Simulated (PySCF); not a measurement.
HLi, charge +1, doublet, at the geometry of the source list (a state made from the parent by changing its charge; the spin is typed, not shown lowest).

PySCF was given this input:
```python
from pyscf import gto, scf, dft

mol = gto.Mole()
mol.atom = '''
    Li    0.00000000    0.00000000    0.82000000
    H     0.00000000    0.00000000   -0.82000000
'''
mol.basis = '6-31g*'
mol.charge = 1
mol.spin = 1
mol.verbose = 4
mol.build()

mf = dft.UKS(mol)
mf.xc = 'b3lyp'
mf.grids.atom_grid = (99, 590)
mf.grids.prune = None
mf.kernel()
```

Question: What does this run give for the <S^2>, number of basis functions, HOMO energy, Mulliken (on the basis functions themselves) charges in atom order?

Answer: 
The <S^2> is 0.750 and the number of basis functions comes out as 16. The HOMO energy comes out as -17.17 eV and the Mulliken (on the basis functions themselves) charges in atom order comes out as Li1 0.80, H2 0.20.

These values belong to the state on which the SCF converged, which isn't shown to be the lowest.
